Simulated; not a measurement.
Species: sum formula BHF$_{2}$, net charge 0, singlet state. 
Geometry from a B3LYP-D3(BJ)/def2-TZVP optimisation:
SMILES: FBF
```xyz
4

B     -0.0358     0.4575    -0.0086
F      1.1436    -0.1299     0.0131
F     -1.1094    -0.3065    -0.0048
H     -0.1284     1.6405    -0.0310
```
Charge 0, spin multiplicity 1.

Property: vertical triplet-singlet gap (E(triplet) - E(singlet); each state is the SCF solution reached for its spin), in kcal/mol. Correlated levels leave the core frozen unless marked. Open shells are spin-unrestricted. No spin-orbit coupling. No relativistic terms. CBS(X,Y): correlation extrapolated as X^-3; Hartree-Fock from the larger set. The bracket is a focal-point correction in the basis named.

```csv
level,program,vertical triplet-singlet gap (kcal/mol)
r2SCAN/def2-TZVPD,unnamed code,170.3
```

What does RI-MP2/CBS(aug-cc-pVTZ,aug-cc-pVQZ)+[CCSD(T)-MP2]/aug-cc-pVTZ give?

190.4 kcal/mol
